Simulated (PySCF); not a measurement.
# C₃H₃F: core binding energies at several levels of theory, part 2 of 3

PySCF 2.14.0. Atoms count from 0. The steps go on from the part before.

## 6. X-ray photoelectron lines: PBE, X2C

Job settings and geometry (Å):

```
{"job": {"kind": "xps", "xc": "PBE"}, "charge": 0, "multiplicity": 1}
F     -0.512073     2.046432    -0.130295
C     -0.316875     0.758637    -0.057797
C     -0.812781    -0.430993    -0.033141
C      0.721768    -0.271719     0.043767
H     -1.620745    -1.154417    -0.041322
H      1.336619    -0.533080    -0.833466
H      1.234528    -0.453648     1.002905
```

Level: delta-SCF UKS PBE, pcX-2 on the ionised atom, pcseg-1 elsewhere, spin-free X2C.

What it wrote:

```text
ground state, core basis on atom 0 (F), 102 functions
  cycle   1  E = -215.71870978  |g| = 4.83e-01
  cycle   2  E = -215.64120201  |g| = 7.77e-01
  cycle   3  E = -215.75623503  |g| = 1.85e-01
  cycle   4  E = -215.76471739  |g| = 6.04e-02
  cycle   5  E = -215.76539010  |g| = 2.02e-02
  cycle   6  E = -215.76547261  |g| = 3.78e-03
  cycle   7  E = -215.76547440  |g| = 1.88e-03
  cycle   8  E = -215.76547622  |g| = 1.44e-04
  E(ground) = -215.76524027 Eh
hole in F 1s of atom 0
  cycle   1  E = -189.39941208  |g| = 2.61e+00
  cycle   2  E = -188.04723572  |g| = 2.81e+00
  cycle   3  E = -189.43443169  |g| = 1.24e+00
  cycle   4  E = -190.04315935  |g| = 7.21e-01
  cycle   5  E = -190.29997538  |g| = 1.26e-01
  cycle   6  E = -190.30246699  |g| = 9.77e-02
  cycle   7  E = -190.30730915  |g| = 1.49e-02
  cycle   8  E = -190.30741220  |g| = 5.29e-03
  cycle   9  E = -190.30742654  |g| = 9.42e-04
  cycle  10  E = -190.30742731  |g| = 2.11e-04
  E(ion) = -190.30718015 Eh   <S^2> = 0.7550   hole on atom = 1.000   binding energy = 692.749 eV
ground state, core basis on atom 1 (C), 102 functions
  cycle   1  E = -215.72012889  |g| = 1.12e-01
  cycle   2  E = -215.71650988  |g| = 1.71e-01
  cycle   3  E = -215.72118183  |g| = 2.86e-02
  cycle   4  E = -215.72126816  |g| = 1.46e-02
  cycle   5  E = -215.72132014  |g| = 1.81e-03
  cycle   6  E = -215.72132131  |g| = 3.53e-04
  E(ground) = -215.72124673 Eh
hole in C 1s of atom 1
  cycle   1  E = -204.41931939  |g| = 1.53e+00
  cycle   2  E = -202.89729902  |g| = 2.38e+00
  cycle   3  E = -204.76884102  |g| = 6.56e-01
  cycle   4  E = -204.81388168  |g| = 5.67e-01
  cycle   5  E = -204.95824383  |g| = 1.96e-01
  cycle   6  E = -204.97034341  |g| = 3.71e-02
  cycle   7  E = -204.97087625  |g| = 1.26e-02
  cycle   8  E = -204.97094369  |g| = 7.05e-03
  cycle   9  E = -204.97097189  |g| = 1.23e-03
  cycle  10  E = -204.97097568  |g| = 4.69e-04
  E(ion) = -204.97090704 Eh   <S^2> = 0.7792   hole on atom = 1.000   binding energy = 292.532 eV
ground state, core basis on atom 2 (C), 102 functions
  cycle   1  E = -215.71687249  |g| = 7.67e-02
  cycle   2  E = -215.71580111  |g| = 7.10e-02
  cycle   3  E = -215.71577322  |g| = 7.06e-02
  cycle   4  E = -215.71702343  |g| = 1.39e-02
  cycle   5  E = -215.71705464  |g| = 1.21e-03
  cycle   6  E = -215.71705638  |g| = 3.34e-04
  E(ground) = -215.71697393 Eh
hole in C 1s of atom 2
  cycle   1  E = -204.48875657  |g| = 1.53e+00
  cycle   2  E = -203.08780565  |g| = 2.28e+00
  cycle   3  E = -204.87249630  |g| = 6.64e-01
  cycle   4  E = -204.97941398  |g| = 4.43e-01
  cycle   5  E = -205.04084745  |g| = 1.42e-01
  cycle   6  E = -205.04844511  |g| = 4.33e-02
  cycle   7  E = -205.04929706  |g| = 9.74e-03
  cycle   8  E = -205.04933535  |g| = 5.21e-03
  cycle   9  E = -205.04934880  |g| = 1.02e-03
  cycle  10  E = -205.04934945  |g| = 4.10e-04
  E(ion) = -205.04931303 Eh   <S^2> = 0.7708   hole on atom = 1.000   binding energy = 290.282 eV
ground state, core basis on atom 3 (C), 102 functions
  cycle   1  E = -215.71531619  |g| = 7.36e-02
  cycle   2  E = -215.71506494  |g| = 3.67e-02
  cycle   3  E = -215.71461806  |g| = 5.50e-02
  cycle   4  E = -215.71535508  |g| = 1.34e-02
  cycle   5  E = -215.71539821  |g| = 1.19e-03
  cycle   6  E = -215.71539905  |g| = 3.94e-04
  E(ground) = -215.71519291 Eh
hole in C 1s of atom 3
  cycle   1  E = -204.48081101  |g| = 1.52e+00
  cycle   2  E = -203.31068025  |g| = 2.18e+00
  cycle   3  E = -204.94366936  |g| = 4.80e-01
  cycle   4  E = -204.98790077  |g| = 3.69e-01
  cycle   5  E = -205.02848909  |g| = 9.06e-02
  cycle   6  E = -205.03121063  |g| = 3.85e-02
  cycle   7  E = -205.03185103  |g| = 1.64e-02
  cycle   8  E = -205.03198474  |g| = 2.92e-03
  cycle   9  E = -205.03198951  |g| = 3.54e-04
  E(ion) = -205.03175853 Eh   <S^2> = 0.7623   hole on atom = 1.000   binding energy = 290.711 eV
```

Run time: 6.6 s. Hardware: 1 thread of Arm Neoverse V1, shared host; peak memory 0.38 GiB.

Binding energies by hole, beside the orbital energy of the ground state; the difference holds orbital relaxation and, for a density functional, its self-interaction error:

```
     hole  stands for                      environment  ΔSCF (eV)  −ε (eV)   ⟨S²⟩
F1s on F0          F0                 vinylic fluorine     692.75    661.8  0.755
C1s on C1          C1  fully substituted alkene carbon     292.53    271.7  0.779
C1s on C2          C2                        alkene CH     290.28    269.6  0.771
C1s on C3          C3       three-membered-ring carbon     290.71    269.8  0.762
```

## 7. X-ray photoelectron lines: HF, X2C

Same as in step 6 but for these lines:

```diff
@@ -1,2 +1,2 @@
-{"job": {"kind": "xps", "xc": "PBE"}, "charge": 0, "multiplicity": 1}
+{"job": {"kind": "xps", "xc": "HF"}, "charge": 0, "multiplicity": 1}
 F     -0.512073     2.046432    -0.130295
```

Method: delta-SCF UKS HF, pcX-2 on the ionised atom, pcseg-1 elsewhere, spin-free X2C.

What it wrote:

```text
ground state, core basis on atom 0 (F), 102 functions
  cycle   1  E = -214.73988360  |g| = 5.07e-01
  cycle   2  E = -214.79238072  |g| = 2.66e-01
  cycle   3  E = -214.80493420  |g| = 6.02e-02
  cycle   4  E = -214.80603434  |g| = 1.39e-02
  cycle   5  E = -214.80610481  |g| = 3.80e-03
  cycle   6  E = -214.80611418  |g| = 1.32e-03
  cycle   7  E = -214.80611547  |g| = 4.80e-04
  E(ground) = -214.80611547 Eh
hole in F 1s of atom 0
  cycle   1  E = -188.44098734  |g| = 2.56e+00
  cycle   2  E = -189.07511708  |g| = 1.21e+00
  cycle   3  E = -189.33119501  |g| = 1.26e-01
  cycle   4  E = -189.33614565  |g| = 5.80e-02
  cycle   5  E = -189.33765788  |g| = 1.34e-02
  cycle   6  E = -189.33786168  |g| = 5.87e-03
  cycle   7  E = -189.33790696  |g| = 2.66e-03
  cycle   8  E = -189.33792543  |g| = 1.95e-03
  cycle   9  E = -189.33794060  |g| = 1.81e-03
  cycle  10  E = -189.33795562  |g| = 1.77e-03
  cycle  11  E = -189.33798049  |g| = 1.73e-03
  cycle  12  E = -189.33803105  |g| = 1.67e-03
  cycle  13  E = -189.33811806  |g| = 1.54e-03
  cycle  14  E = -189.33828056  |g| = 1.99e-03
  cycle  15  E = -189.33827980  |g| = 6.45e-04
  cycle  16  E = -189.33829406  |g| = 3.06e-04
  E(ion) = -189.33829406 Eh   <S^2> = 0.8309   hole on atom = 1.000   binding energy = 693.015 eV
ground state, core basis on atom 1 (C), 102 functions
  cycle   1  E = -214.76003246  |g| = 6.44e-02
  cycle   2  E = -214.76048126  |g| = 3.78e-02
  cycle   3  E = -214.76070150  |g| = 3.96e-03
  cycle   4  E = -214.76070708  |g| = 8.68e-04
  cycle   5  E = -214.76070754  |g| = 3.98e-04
  E(ground) = -214.76070754 Eh
hole in C 1s of atom 1
  cycle   1  E = -203.41515063  |g| = 1.50e+00
  cycle   2  E = -203.66594276  |g| = 9.75e-01
  cycle   3  E = -203.96412636  |g| = 1.61e-01
  cycle   4  E = -203.97671616  |g| = 4.52e-02
  cycle   5  E = -203.97874389  |g| = 2.73e-02
  cycle   6  E = -203.98078536  |g| = 2.08e-02
  cycle   7  E = -203.98267264  |g| = 1.74e-02
  cycle   8  E = -203.98409123  |g| = 1.40e-02
  cycle   9  E = -203.98585332  |g| = 7.54e-03
  cycle  10  E = -203.98627305  |g| = 3.16e-03
  cycle  11  E = -203.98631268  |g| = 1.26e-03
  cycle  12  E = -203.98631792  |g| = 5.78e-04
  cycle  13  E = -203.98631841  |g| = 3.94e-04
  E(ion) = -203.98631841 Eh   <S^2> = 1.0670   hole on atom = 1.000   binding energy = 293.186 eV
ground state, core basis on atom 2 (C), 102 functions
  cycle   1  E = -214.75516821  |g| = 3.07e-02
  cycle   2  E = -214.75529535  |g| = 9.62e-03
  cycle   3  E = -214.75531411  |g| = 4.71e-03
  cycle   4  E = -214.75531942  |g| = 5.84e-04
  cycle   5  E = -214.75531962  |g| = 1.63e-04
  E(ground) = -214.75531962 Eh
hole in C 1s of atom 2
  cycle   1  E = -203.49688939  |g| = 1.50e+00
  cycle   2  E = -203.77700621  |g| = 9.16e-01
  cycle   3  E = -204.05218032  |g| = 1.47e-01
  cycle   4  E = -204.06195478  |g| = 3.97e-02
  cycle   5  E = -204.06326287  |g| = 2.23e-02
  cycle   6  E = -204.06456334  |g| = 1.56e-02
  cycle   7  E = -204.06546522  |g| = 1.12e-02
  cycle   8  E = -204.06609850  |g| = 7.75e-03
  cycle   9  E = -204.06645605  |g| = 3.83e-03
  cycle  10  E = -204.06655475  |g| = 1.99e-03
  cycle  11  E = -204.06657174  |g| = 9.12e-04
  cycle  12  E = -204.06657455  |g| = 4.62e-04
  E(ion) = -204.06657455 Eh   <S^2> = 0.9036   hole on atom = 1.000   binding energy = 290.856 eV
ground state, core basis on atom 3 (C), 102 functions
  cycle   1  E = -214.75272382  |g| = 2.83e-02
  cycle   2  E = -214.75282435  |g| = 6.60e-03
  cycle   3  E = -214.75283421  |g| = 3.34e-03
  cycle   4  E = -214.75283704  |g| = 5.40e-04
  cycle   5  E = -214.75283715  |g| = 2.02e-04
  E(ground) = -214.75283715 Eh
hole in C 1s of atom 3
  cycle   1  E = -203.48604587  |g| = 1.49e+00
  cycle   2  E = -203.80864379  |g| = 8.26e-01
  cycle   3  E = -204.03149297  |g| = 1.21e-01
  cycle   4  E = -204.03776886  |g| = 2.91e-02
  cycle   5  E = -204.03847989  |g| = 1.80e-02
  cycle   6  E = -204.03904163  |g| = 1.10e-02
  cycle   7  E = -204.03936582  |g| = 4.94e-03
  cycle   8  E = -204.03943730  |g| = 1.76e-03
  cycle   9  E = -204.03944533  |g| = 7.41e-04
  cycle  10  E = -204.03944697  |g| = 5.43e-04
  cycle  11  E = -204.03944788  |g| = 4.91e-04
  E(ion) = -204.03944788 Eh   <S^2> = 0.7995   hole on atom = 1.000   binding energy = 291.526 eV
```

It took 5.7 s on 1 thread of Arm Neoverse V1, shared host; peak memory 0.38 GiB.

Binding energies by hole, beside the orbital energy of the ground state; the difference holds orbital relaxation and, for a density functional, its self-interaction error:

| hole | stands for | environment | ΔSCF (eV) | −ε (eV) | ⟨S²⟩ |
| --- | --- | --- | --- | --- | --- |
| F1s on F0 | F0 | vinylic fluorine | 693.01 | 717.4 | 0.831 |
| C1s on C1 | C1 | fully substituted alkene carbon | 293.19 (doubtful) | 308.7 | 1.067 |
| C1s on C2 | C2 | alkene CH | 290.86 (doubtful) | 306.4 | 0.904 |
| C1s on C3 | C3 | three-membered-ring carbon | 291.53 | 306.6 | 0.800 |

Doubtful: the ion did not converge, its hole moved, or its ⟨S²⟩ is well above 0.75.

## 8. Core holes by ΔSCF: SCAN, X2C

Same as in step 7 but for these lines:

```diff
@@ -1,2 +1,2 @@
-{"job": {"kind": "xps", "xc": "HF"}, "charge": 0, "multiplicity": 1}
+{"job": {"kind": "xps", "basis": "pcX-1"}, "charge": 0, "multiplicity": 1}
 F     -0.512073     2.046432    -0.130295
```

With the program's defaults for keys left out, this is: delta-SCF UKS SCAN, pcX-1 on the ionised atom, pcseg-1 elsewhere, spin-free X2C.

What it wrote:

```text
ground state, core basis on atom 0 (F), 81 functions
  cycle   1  E = -215.80254852  |g| = 4.93e-01
  cycle   2  E = -215.76405397  |g| = 6.67e-01
  cycle   3  E = -215.84180080  |g| = 1.28e-01
  cycle   4  E = -215.84565128  |g| = 4.79e-02
  cycle   5  E = -215.84609701  |g| = 2.03e-02
  cycle   6  E = -215.84618258  |g| = 3.90e-03
  cycle   7  E = -215.84618458  |g| = 1.68e-03
  cycle   8  E = -215.84618594  |g| = 3.74e-04
  E(ground) = -215.84877912 Eh
hole in F 1s of atom 0
  cycle   1  E = -189.45485833  |g| = 2.57e+00
  cycle   2  E = -188.58062785  |g| = 2.47e+00
  cycle   3  E = -189.67188200  |g| = 1.08e+00
  cycle   4  E = -190.16218395  |g| = 5.80e-01
  cycle   5  E = -190.33066032  |g| = 9.65e-02
  cycle   6  E = -190.33336953  |g| = 5.75e-02
  cycle   7  E = -190.33509636  |g| = 9.84e-03
  cycle   8  E = -190.33515447  |g| = 4.92e-03
  cycle   9  E = -190.33518168  |g| = 2.54e-03
  cycle  10  E = -190.33520546  |g| = 2.48e-03
  cycle  11  E = -190.33523439  |g| = 2.45e-03
  cycle  12  E = -190.33535598  |g| = 1.85e-03
  cycle  13  E = -190.33536147  |g| = 1.44e-03
  cycle  14  E = -190.33527310  |g| = 6.28e-03
  cycle  15  E = -190.33528455  |g| = 5.98e-03
  cycle  16  E = -190.33538185  |g| = 1.48e-03
  cycle  17  E = -190.33538781  |g| = 3.22e-04
  E(ion) = -190.34339173 Eh   <S^2> = 0.7788   hole on atom = 1.000   binding energy = 694.037 eV
ground state, core basis on atom 1 (C), 81 functions
  cycle   1  E = -215.84869375  |g| = 3.27e-02
  cycle   2  E = -215.84816727  |g| = 5.44e-02
  cycle   3  E = -215.84883321  |g| = 1.35e-02
  cycle   4  E = -215.84887572  |g| = 4.60e-03
  cycle   5  E = -215.84888079  |g| = 1.18e-03
  cycle   6  E = -215.84888224  |g| = 2.83e-04
  E(ground) = -215.84985618 Eh
hole in C 1s of atom 1
  cycle   1  E = -204.50368735  |g| = 1.51e+00
  cycle   2  E = -203.38431049  |g| = 2.11e+00
  cycle   3  E = -204.88753070  |g| = 6.10e-01
  cycle   4  E = -204.96651465  |g| = 4.39e-01
  cycle   5  E = -205.05364539  |g| = 1.59e-01
  cycle   6  E = -205.06185564  |g| = 3.27e-02
  cycle   7  E = -205.06248005  |g| = 1.20e-02
  cycle   8  E = -205.06269872  |g| = 9.52e-03
  cycle   9  E = -205.06285969  |g| = 6.30e-03
  cycle  10  E = -205.06301655  |g| = 4.11e-03
  cycle  11  E = -205.06305158  |g| = 1.09e-03
  cycle  12  E = -205.06305520  |g| = 4.38e-04
  E(ion) = -205.06416484 Eh   <S^2> = 0.8508   hole on atom = 1.000   binding energy = 293.494 eV
ground state, core basis on atom 2 (C), 81 functions
  cycle   1  E = -215.84905018  |g| = 5.28e-02
  cycle   2  E = -215.84631680  |g| = 1.14e-01
  cycle   3  E = -215.84964238  |g| = 1.13e-02
  cycle   4  E = -215.84966111  |g| = 6.86e-03
  cycle   5  E = -215.84966909  |g| = 8.51e-04
  cycle   6  E = -215.84967080  |g| = 2.76e-04
  E(ground) = -215.85083387 Eh
hole in C 1s of atom 2
  cycle   1  E = -204.58646767  |g| = 1.51e+00
  cycle   2  E = -203.60938715  |g| = 1.99e+00
  cycle   3  E = -204.98540460  |g| = 6.36e-01
  cycle   4  E = -205.11148652  |g| = 3.33e-01
  cycle   5  E = -205.14592333  |g| = 1.15e-01
  cycle   6  E = -205.15080675  |g| = 3.60e-02
  cycle   7  E = -205.15143273  |g| = 8.38e-03
  cycle   8  E = -205.15148531  |g| = 5.62e-03
  cycle   9  E = -205.15151715  |g| = 2.21e-03
  cycle  10  E = -205.15152917  |g| = 1.01e-03
  cycle  11  E = -205.15153042  |g| = 2.27e-04
  E(ion) = -205.15280878 Eh   <S^2> = 0.7902   hole on atom = 1.000   binding energy = 291.108 eV
ground state, core basis on atom 3 (C), 81 functions
  cycle   1  E = -215.84835905  |g| = 4.17e-02
  cycle   2  E = -215.84728986  |g| = 7.45e-02
  cycle   3  E = -215.84869027  |g| = 1.43e-02
  cycle   4  E = -215.84873425  |g| = 6.08e-03
  cycle   5  E = -215.84874428  |g| = 1.10e-03
  cycle   6  E = -215.84874279  |g| = 3.68e-04
  E(ground) = -215.84937466 Eh
hole in C 1s of atom 3
  cycle   1  E = -204.57727617  |g| = 1.50e+00
  cycle   2  E = -203.78891667  |g| = 1.90e+00
  cycle   3  E = -205.05608382  |g| = 4.49e-01
  cycle   4  E = -205.10707832  |g| = 2.84e-01
  cycle   5  E = -205.13099282  |g| = 7.53e-02
  cycle   6  E = -205.13282332  |g| = 2.96e-02
  cycle   7  E = -205.13321492  |g| = 1.38e-02
  cycle   8  E = -205.13331747  |g| = 4.38e-03
  cycle   9  E = -205.13333862  |g| = 1.41e-03
  cycle  10  E = -205.13334262  |g| = 4.51e-04
  E(ion) = -205.13373704 Eh   <S^2> = 0.7740   hole on atom = 1.000   binding energy = 291.587 eV
```

Run time: 9.2 s. Hardware: 1 thread of Arm Neoverse V1, shared host; peak memory 0.38 GiB.

The holes in one table. −ε is the ground-state orbital energy:

```
     hole  stands for                      environment          ΔSCF (eV)  −ε (eV)   ⟨S²⟩
F1s on F0          F0                 vinylic fluorine             694.04    667.6  0.779
C1s on C1          C1  fully substituted alkene carbon  293.49 (doubtful)    276.3  0.851
C1s on C2          C2                        alkene CH             291.11    274.1  0.790
C1s on C3          C3       three-membered-ring carbon             291.59    274.3  0.774
```

Doubtful: the ion did not converge, its hole moved, or its ⟨S²⟩ is well above 0.75.

(Continued in part 3 of 3.)
